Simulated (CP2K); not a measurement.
# C2H2Cl2F2 (SMILES FC(F)C(Cl)Cl): a chain of runs, part 2 of 2

CP2K 2026.2. Earlier steps stand in the parts before.

### 4 Energy and gradient at SVWN5/TZV2P-MOLOPT-PBE-GTH (core potential) (run 5)

Contents of molecule.inp:

```
&FORCE_EVAL
   METHOD QUICKSTEP
   &DFT
      BASIS_SET_FILE_NAME BASIS_MOLOPT_UZH
      POTENTIAL_FILE_NAME POTENTIAL_UZH
      &QS
         METHOD GPW
         EPS_DEFAULT 1.0E-10
      &END
      # plane-wave cutoff in Ry
      &MGRID
         CUTOFF 600
         REL_CUTOFF 50
         NGRIDS 4
      &END
      # cluster boundary conditions
      &POISSON
         PERIODIC NONE
         POISSON_SOLVER MULTIPOLE
      &END
      &SCF
         SCF_GUESS ATOMIC
         EPS_SCF 1.0E-06
         MAX_SCF 50
         &OT
            MINIMIZER CG
            PRECONDITIONER FULL_SINGLE_INVERSE
         &END
         &OUTER_SCF
            EPS_SCF 1.0E-06
            MAX_SCF 8
         &END
      &END
      # functional
      &XC
         &XC_FUNCTIONAL
            &LDA_X
            &END
            &LDA_C_VWN
            &END
         &END
      &END
      # extra output
      &PRINT
         &MOMENTS
            PERIODIC F
            REFERENCE COM
            MAX_MOMENT 1
         &END
         &MO_CUBES
            NLUMO 5
            NHOMO -1
            WRITE_CUBE F
         &END
         &HIRSHFELD OFF
         &END
      &END
   &END
   # structure
   &SUBSYS
      # box in angstrom
      &CELL
         ABC 9.8 9.4 10
         PERIODIC NONE
      &END
      &COORD
         UNIT bohr
         F      0.8119208    -2.1605995     2.4839694
         C      1.2637354    -0.5914087     0.5302760
         F      2.4569841    -1.9775417    -1.2414367
         C     -1.2332731     0.4183098    -0.5228872
         Cl    -0.5818467     2.3868375    -3.1563529
         Cl    -2.8098338     2.1391133     1.8770272
         H      2.5393384     0.9215249     1.1677374
         H     -2.4470442    -1.1362545    -1.1383332
      &END
      &TOPOLOGY
         &CENTER_COORDINATES
         &END
      &END
      &KIND F
         BASIS_SET TZV2P-MOLOPT-PBE-GTH-q7
         POTENTIAL GTH-PBE-q7
      &END
      &KIND C
         BASIS_SET TZV2P-MOLOPT-PBE-GTH-q4
         POTENTIAL GTH-PBE-q4
      &END
      &KIND Cl
         BASIS_SET TZV2P-MOLOPT-PBE-GTH-q7
         POTENTIAL GTH-PBE-q7
      &END
      &KIND H
         BASIS_SET TZV2P-MOLOPT-PBE-GTH-q1
         POTENTIAL GTH-PBE-q1
      &END
   &END
   # extra output
   &PRINT
      &FORCES ON
      &END
   &END
&END

&GLOBAL
   PROJECT molecule
   RUN_TYPE ENERGY_FORCE
   PRINT_LEVEL MEDIUM
&END
```

On the command line:

```sh
$ OMP_NUM_THREADS=2 cp2k.psmp -i molecule.inp -o molecule.out
```

What it wrote, cut to the lines that bear on the results:

```text
CP2K| version string:                                       CP2K version 2026.2
[...]
 GLOBAL| Method name                                                        CP2K
[...]
 GLOBAL| Run type                                                   ENERGY_FORCE
[...]
 DFT| Spin restricted Kohn-Sham (RKS) calculation                            RKS
 DFT| Multiplicity                                                             1
[...]
 DFT| Charge                                                                   0
[...]
 FUNCTIONAL| LDA_X:
[...]
 FUNCTIONAL| LDA_C_VWN:
[...]
 QS| Method:                                                                 GPW
[...]
 QS| Density cutoff [a.u.]:                                                300.0
[...]
 QS| Relative density cutoff [a.u.]:                                        25.0
[...]
                             - Atoms:                                          8
[...]
                             - Spherical basis functions:                    202
[...]
 Number of electrons:                                                         38
[...]
     1 OT CG       0.80E-01    1.2     0.08571168       -87.3997428730 -8.74E+01
[...]
    45 OT CG       0.11E+00    1.4     0.00000068       -90.6378309775 -2.44E-10
  *** SCF run converged in    45 steps ***
[...]
  Overlap energy of the core charge distribution:               0.00000055645286
  Self energy of the core charge distribution:               -225.58595094509894
  Core Hamiltonian energy:                                     60.52612472730107
  Hartree energy:                                              93.28417158642682
  Exchange-correlation energy:                                -18.86217690256804
  Total energy:                                               -90.63783097748622
[...]
                     Mulliken Population Analysis
 #  Atom  Element  Kind  Atomic population                           Net charge
       1     F        1          7.323220                             -0.323220
       2     C        2          3.317619                              0.682381
       3     F        1          7.323100                             -0.323100
       4     C        2          3.626970                              0.373030
[...]
 HOMO - LUMO gap [eV] :    6.021759
[...]
 ENERGY| Total FORCE_EVAL ( QS ) energy [hartree]            -90.637830977622400
[...]
```

Run time: 1.9 min. Hardware: 2 threads of Intel Xeon Platinum 8259CL at 2.50GHz (Skylake/Cascade Lake), shared host; peak memory 1.2 GiB.

Runs 6 to 7 aren't shown in full; the table further down has their settings and results.

### 5 The distorted shape: energy and gradient at SVWN5/TZV2P-MOLOPT-PBE-GTH (core potential) (run 8)

Contents of gas.inp:

```
&FORCE_EVAL
 METHOD Quickstep
 &DFT
  BASIS_SET_FILE_NAME BASIS_MOLOPT_UZH
  POTENTIAL_FILE_NAME POTENTIAL_UZH
  CHARGE 0
  MULTIPLICITY 1
  &QS
   METHOD GPW
   EPS_DEFAULT 1.0E-10
  &END QS
  &MGRID
   CUTOFF 800
   REL_CUTOFF 50
   NGRIDS 4
  &END MGRID
  &POISSON
   PERIODIC NONE
   POISSON_SOLVER MULTIPOLE
  &END POISSON
  &SCF
   SCF_GUESS ATOMIC
   EPS_SCF 1.0E-06
   MAX_SCF 50
   &OT ON
    MINIMIZER CG
    PRECONDITIONER FULL_SINGLE_INVERSE
   &END OT
   &OUTER_SCF
    EPS_SCF 1.0E-06
    MAX_SCF 8
   &END OUTER_SCF
  &END SCF
  &XC
   &XC_FUNCTIONAL
    &LDA_X
    &END LDA_X
    &LDA_C_VWN
    &END LDA_C_VWN
   &END XC_FUNCTIONAL
  &END XC
  &PRINT
   &MOMENTS
    PERIODIC F
    REFERENCE COM
    MAX_MOMENT 1
   &END MOMENTS
   &MO_CUBES
    NLUMO 5
    NHOMO -1
    WRITE_CUBE F
   &END MO_CUBES
   &HIRSHFELD OFF
   &END HIRSHFELD
  &END PRINT
 &END DFT
 &SUBSYS
  &CELL
   ABC [angstrom] 10.3 9.7 10
   PERIODIC NONE
  &END CELL
  &COORD
   UNIT bohr
   F      2.0256428    -0.6060975     3.0993908
   C      2.4774574     0.9630933     1.1456975
   F      3.6707061    -0.4230398    -0.6260152
   C     -0.0195511     1.9728117     0.0925342
   Cl     0.6318753     3.9413394    -2.5409314
   Cl    -1.5961118     3.6936152     2.4924486
   H      3.7530603     2.4760269     1.7831588
   H     -2.4470442    -1.1362545    -1.1383332
  &END COORD
  &TOPOLOGY
   &CENTER_COORDINATES
   &END CENTER_COORDINATES
  &END TOPOLOGY
  &KIND F
   BASIS_SET TZV2P-MOLOPT-PBE-GTH-q7
   POTENTIAL GTH-PBE-q7
  &END KIND
  &KIND C
   BASIS_SET TZV2P-MOLOPT-PBE-GTH-q4
   POTENTIAL GTH-PBE-q4
  &END KIND
  &KIND Cl
   BASIS_SET TZV2P-MOLOPT-PBE-GTH-q7
   POTENTIAL GTH-PBE-q7
  &END KIND
  &KIND H
   BASIS_SET TZV2P-MOLOPT-PBE-GTH-q1
   POTENTIAL GTH-PBE-q1
  &END KIND
 &END SUBSYS
 &PRINT
  &FORCES ON
  &END FORCES
 &END PRINT
&END FORCE_EVAL

&GLOBAL
 PROJECT gas
 RUN_TYPE ENERGY_FORCE
 PRINT_LEVEL MEDIUM
&END GLOBAL
```

On the command line:

```sh
$ OMP_NUM_THREADS=2 cp2k.psmp -i gas.inp -o gas.out
```

What it wrote, cut to the lines that bear on the results:

```text
CP2K| version string:                                       CP2K version 2026.2
[...]
 GLOBAL| Method name                                                        CP2K
[...]
 GLOBAL| Run type                                                   ENERGY_FORCE
[...]
 DFT| Spin restricted Kohn-Sham (RKS) calculation                            RKS
 DFT| Multiplicity                                                             1
[...]
 DFT| Charge                                                                   0
[...]
 FUNCTIONAL| LDA_X:
[...]
 FUNCTIONAL| LDA_C_VWN:
[...]
 QS| Method:                                                                 GPW
[...]
 QS| Density cutoff [a.u.]:                                                400.0
[...]
 QS| Relative density cutoff [a.u.]:                                        25.0
[...]
                             - Atoms:                                          8
[...]
                             - Spherical basis functions:                    202
[...]
 Number of electrons:                                                         38
[...]
     1 OT CG       0.80E-01    2.9     0.08456793       -87.4153736544 -8.74E+01
[...]
    42 OT CG       0.92E-01    3.6     0.00000092       -90.4996804290 -2.50E-10
  *** SCF run converged in    42 steps ***
[...]
  Overlap energy of the core charge distribution:               0.00000026241519
  Self energy of the core charge distribution:               -225.58595094509894
  Core Hamiltonian energy:                                     60.10673309694475
  Hartree energy:                                              93.65134061311889
  Exchange-correlation energy:                                -18.67180345633588
  Total energy:                                               -90.49968042895597
[...]
                     Mulliken Population Analysis
 #  Atom  Element  Kind  Atomic population                           Net charge
       1     F        1          7.309779                             -0.309779
       2     C        2          3.373510                              0.626490
       3     F        1          7.309895                             -0.309895
       4     C        2          3.760195                              0.239805
[...]
 HOMO - LUMO gap [eV] :    2.488241
[...]
 ENERGY| Total FORCE_EVAL ( QS ) energy [hartree]            -90.499680429137058
[...]
```

It took 4 min on 2 threads of Intel Xeon Platinum 8259CL at 2.50GHz (Skylake/Cascade Lake), shared host; peak memory 2 GiB.

### 6 Overview of the runs

| run | cutoff | cell | partner | energy (Eh) | dipole moment (D) | HOMO energy (eV) | LUMO energy (eV) | wall time |
| --- | --- | --- | --- | --- | --- | --- | --- | --- |
| 1 | 350 | (9.8, 9.4, 10) | base | -90.637942 | 0.31 | -7.77 | -1.75 | 74 s |
| 2 | 350 | (10.3, 9.7, 10) | C4–H8 2.19 Å | -90.499648 | 1.11 | -6.92 | -4.43 | 78 s |
| 3 | 450 | (9.8, 9.4, 10) | base | -90.637965 | 0.31 | -7.77 | -1.75 | 88 s |
| 4 | 450 | (10.3, 9.7, 10) | C4–H8 2.19 Å | -90.499778 | 1.11 | -6.92 | -4.43 | 76 s |
| 5 | 600 | (9.8, 9.4, 10) | base | -90.637831 | 0.31 | -7.77 | -1.75 | 1.9 min |
| 6 | 600 | (10.3, 9.7, 10) | C4–H8 2.19 Å | -90.499665 | 1.11 | -6.92 | -4.43 | 2.3 min |
| 7 | 800 | (9.8, 9.4, 10) | base | -90.637814 | 0.31 | -7.77 | -1.75 | 4.2 min |
| 8 | 800 | (10.3, 9.7, 10) | C4–H8 2.19 Å | -90.499680 | 1.11 | -6.92 | -4.43 | 4 min |

Convergence of the total energy of singlet C2H2Cl2F2 with the cutoff, against the last point:

| cutoff | from the last (mEh) | wall time |
| --- | --- | --- |
| 350 Ry | -0.128 | 74 s |
| 450 Ry | -0.151 | 88 s |
| 600 Ry | -0.017 | 1.9 min |
| 800 Ry | +0.000 | 4.2 min |

Convergence of the energy change with the C4–H8 bond stretched from 1.093 to 2.187 Å of singlet C2H2Cl2F2 with the cutoff, against the last point:

| cutoff | from the last (eV) | wall time |
| --- | --- | --- |
| 350 Ry | +0.0044 | 2.5 min |
| 450 Ry | +0.0014 | 2.7 min |
| 600 Ry | +0.0009 | 4.2 min |
| 800 Ry | +0.0000 | 8.2 min |

### 7 Results

What follows sums up all 2 parts.

| quantity | value |
| --- | --- |
| distorted shape, run 8: total energy | -90.49968 Eh |
| distorted shape, run 8: dipole moment | 1.11 D |
| distorted shape, run 8: HOMO energy | -6.92 eV |
| distorted shape, run 8: LUMO energy | -4.43 eV |
| distorted shape, run 8: HOMO–LUMO gap | 2.49 eV |
| distorted shape, run 8: largest force on an atom | 2.733 eV/Å |
| energy change with the C4–H8 bond stretched from 1.093 to 2.187 Å (run 1, cutoff 350) | 3.763 eV |
| energy change with the C4–H8 bond stretched from 1.093 to 2.187 Å (run 3, cutoff 450) | 3.760 eV |
| energy change with the C4–H8 bond stretched from 1.093 to 2.187 Å (run 5, cutoff 600) | 3.760 eV |
| energy change with the C4–H8 bond stretched from 1.093 to 2.187 Å (run 7, cutoff 800) | 3.759 eV |

In words: For the total energy of singlet C2H2Cl2F2 to stay within 0.1 mEh of the last point, 600 Ry is the first point of the series from which all later ones do (1.9 min against 4.2 min). For the energy change with the C4–H8 bond stretched from 1.093 to 2.187 Å of singlet C2H2Cl2F2 to stay within 0.001 eV of the last point, 600 Ry is the first point of the series from which all later ones do (4.2 min against 8.2 min). In runs 2, 4, 6, 8 a closed-shell determinant meets a far-stretched bond; if it breaks into open shells, such a determinant describes it badly, and no broken-symmetry solution was shown. All runs together took 18 min, the longest 4.2 min.
